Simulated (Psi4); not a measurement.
**UTPSS/cc-pVTZ run of C2HS (SMILES [CH]=C=S)**

What is the energy change on altering one bond length of C2HS at UTPSS/cc-pVTZ? 

Program for the calculation: Psi4 1.11.

9 further runs of the same task are left out: 9 that didn't finish.

### 1 The molecule

C2HS has 4 atoms, charge 0, and is taken as a doublet. As SMILES, `[CH]=C=S`. Geometry: relaxed at GFN2-xTB.

Bond lengths: C1–C2 1.217 Å, C2–S3 1.627 Å, C1–H4 1.049 Å. Angles: C1–C2–S3 179.6°, C2–C1–H4 178.1°.

### 2 Energy and gradient at UTPSS/cc-pVTZ

Input file c2hs.in:

```
memory 1600 MB

molecule {
  0 2
  C     -0.332660     0.586060    -0.336580
  C      0.202990    -0.370140     0.193190
  S      0.912210    -1.646090     0.911530
  H     -0.782530     1.430180    -0.768140
  units angstrom
  symmetry c1
}

set basis cc-pVTZ
set reference uks
set puream true
set e_convergence 1e-09
set d_convergence 1e-08
set scf_type pk
set dft_radial_points 99
set dft_spherical_points 590
set maxiter 200

e, wfn = gradient("tpss", return_wfn=True)
oeprop(wfn, "LOWDIN_CHARGES", "WIBERG_LOWDIN_INDICES", "QUADRUPOLE", title="TPSS")
```

Launch:

```console
$ psi4 -n 1 c2hs.in c2hs.out
```

c2hs.out:

```text
[...]
  Running in c1 symmetry.
[...]
  Nuclear repulsion =   71.335602607953732
[...]
  Multiplicity = 2
[...]
  Nalpha       = 15
  Nbeta        = 14
[...]
    Number of basis functions: 108
[...]
   @UKS iter   1:  -474.50713563524226    7.33981e-02   8.74685e-03 ADIIS/DIIS
[...]
   @UKS iter  34:  -474.98516308310298   -3.37764e-10   8.69229e-09 DIIS
[...]
   @S^2 Observed:                7.614877269E-01
[...]
    Orbital Energies [Eh]
    ---------------------
    Alpha Occupied:
       1A    -88.419110     2A    -10.042715     3A    -10.024860
       4A     -7.774694     5A     -5.758072     6A     -5.754499
       7A     -5.745208     8A     -0.767812     9A     -0.684624
      10A     -0.518822    11A     -0.410167    12A     -0.345997
      13A     -0.326330    14A     -0.248183    15A     -0.219406
    Alpha Virtual:
      16A     -0.019723    17A     -0.005253    18A      0.028819
      19A      0.058428    20A      0.150171    21A      0.201299
      22A      0.237589    23A      0.248360    24A      0.261935
      25A      0.279973    26A      0.293325    27A      0.299690
[...]
  @UKS Final Energy:  -474.98516308310298
   => Energetics <=
    Nuclear Repulsion Energy =             71.3356026079537315
    One-Electron Energy =                -793.7662452768759067
    Two-Electron Energy =                 284.3102318290228254
    DFT Exchange-Correlation Energy =     -36.8647522432036396
    Empirical Dispersion Energy =           0.0000000000000000
    VV10 Nonlocal Energy =                  0.0000000000000000
    Total Energy =                       -474.9851630831029752
[...]
  -Total Gradient:
     Atom            X                  Y                   Z
    ------   -----------------  -----------------  -----------------
       1        0.008910186634    -0.015800944765     0.008892470677
       2       -0.015929755564     0.028221412637    -0.016385484081
       3        0.001537441159    -0.002523320099     0.001924124555
       4        0.005480306850    -0.009893731523     0.005566912167
[...]
 Multipole Moments:
 ------------------------------------------------------------------------------------
     Multipole            Electronic (a.u.)      Nuclear  (a.u.)        Total (a.u.)
 ------------------------------------------------------------------------------------
 L = 1.  Multiply by 2.5417464519 to convert [e a0] to [Debye]
 Dipole X            :          0.9299885           -1.1632158           -0.2332274
 Dipole Y            :         -1.6795488            2.1193583            0.4398096
 Dipole Z            :          0.9218950           -1.1468361           -0.2249411
 Magnitude           :                                                    0.5462838
 L = 2.  Multiply by 1.3450342976 to convert [e a0^2] to [Debye ang]
 Quadrupole XX       :        -49.4067422           32.1103748          -17.2963674
 Quadrupole XY       :         55.7787101          -57.7651348           -1.9864247
[...]
```

It took 1.9 min on 1 thread of Intel Xeon 6975P-C (Granite Rapids), shared host; peak memory 0.78 GiB.

### 3 The distorted shape at the same level

Input file c2hs.dat:

```
memory 1600 MB

molecule mol {
  0 2
  C     -0.265166     0.459417    -0.271833
  C      0.270484    -0.496783     0.257937
  S      0.979704    -1.772733     0.976277
  H     -0.782530     1.430180    -0.768140
  symmetry c1
  no_reorient
  no_com
}

set globals {
  basis                cc-pVTZ
  reference            uks
  puream               true
  e_convergence        1e-09
  d_convergence        1e-08
  scf_type             pk
  dft_radial_points    99
  dft_spherical_points 590
  maxiter              200
}

e, wfn = gradient('tpss', return_wfn=True)
oeprop(wfn, 'MULLIKEN_CHARGES', 'LOWDIN_CHARGES', 'WIBERG_LOWDIN_INDICES', title='TPSS')
```

Launch:

```console
$ psi4 c2hs.dat c2hs.out -n 1
```

c2hs.out (excerpt; [...] marks lines left out):

```text
[...]
  Running in c1 symmetry.
[...]
  Nuclear repulsion =   70.765392853325665
[...]
  Multiplicity = 2
[...]
  Nalpha       = 15
  Nbeta        = 14
[...]
    Number of basis functions: 108
[...]
   @UKS iter   1:  -474.52705279834777    3.27501e-02   8.46672e-03 DIIS/ADIIS
[...]
   @UKS iter  38:  -474.97413563385510   -4.41673e-11   4.40848e-09 DIIS
[...]
   @S^2 Observed:                7.616944844E-01
[...]
  @UKS Final Energy:  -474.97413563385510
   => Energetics <=
    Nuclear Repulsion Energy =             70.7653928533256646
    One-Electron Energy =                -792.7220309609252809
    Two-Electron Energy =                 283.7939128213083677
    DFT Exchange-Correlation Energy =     -36.8114103475639070
    Empirical Dispersion Energy =           0.0000000000000000
    VV10 Nonlocal Energy =                  0.0000000000000000
    Total Energy =                       -474.9741356338550986
[...]
 Multipole Moments:
 ------------------------------------------------------------------------------------
     Multipole            Electronic (a.u.)      Nuclear  (a.u.)        Total (a.u.)
 ------------------------------------------------------------------------------------
 L = 1.  Multiply by 2.5417464519 to convert [e a0] to [Debye]
 Dipole X            :        -28.4703718           28.2034859           -0.2668859
 Dipole Y            :         51.8236746          -51.3206983            0.5029763
 Dipole Z            :        -28.1665007           27.9092064           -0.2572943
 Magnitude           :                                                    0.6248308
[...]
  -Total Gradient:
     Atom            X                  Y                   Z
    ------   -----------------  -----------------  -----------------
       1        0.046950110370    -0.086709151613     0.045539854296
       2       -0.016756137278     0.029503977941    -0.017239775572
       3        0.001338423143    -0.002147057044     0.001722543363
       4       -0.031534338249     0.059355644368    -0.030024828000
[...]
  Mulliken Charges: (a.u.)
   Center  Symbol    Alpha    Beta     Spin     Total
       1     C     3.26578  2.81153  0.45425 -0.07731
       2     C     2.95335  3.04558 -0.09223  0.00107
       3     S     8.35823  7.69807  0.66016 -0.05630
       4     H     0.42264  0.44482 -0.02218  0.13254
   Total alpha = 15.00000, Total beta = 14.00000, Total charge =  0.00000
[...]
```

Run time: 2.1 min. Hardware: 1 thread of Intel Xeon 6975P-C (Granite Rapids), shared host; peak memory 0.79 GiB.

### 4 What came out

Level: UTPSS/cc-pVTZ.

```
                                                         quantity          value
                                        first shape: total energy  -474.98516 Eh
                                       first shape: dipole moment         1.39 D
                  first shape: HOMO energy (highest over α and β)       -5.73 eV
                   first shape: LUMO energy (lowest over α and β)       -5.30 eV
                                                first shape: ⟨S²⟩          0.761
                            first shape: largest force on an atom     1.867 eV/Å
                                    distorted shape: total energy  -474.97414 Eh
                                   distorted shape: dipole moment         1.59 D
              distorted shape: HOMO energy (highest over α and β)       -5.70 eV
               distorted shape: LUMO energy (lowest over α and β)       -5.26 eV
                                            distorted shape: ⟨S²⟩          0.762
                        distorted shape: largest force on an atom     5.585 eV/Å
energy change with the C1–H4 bond stretched from 1.049 to 1.207 Å       0.300 eV
```

With the C1–H4 bond stretched from 1.049 to 1.207 Å the energy rises by 0.30 eV (6.9 kcal/mol). The first shape isn't relaxed at this level, so the change isn't measured from a minimum. The largest force (first shape) is 1.87 eV/Å: the shape isn't a stationary point for this species at this level. Mulliken charges (distorted shape) run from -0.08 on C1 to +0.13 on H4.
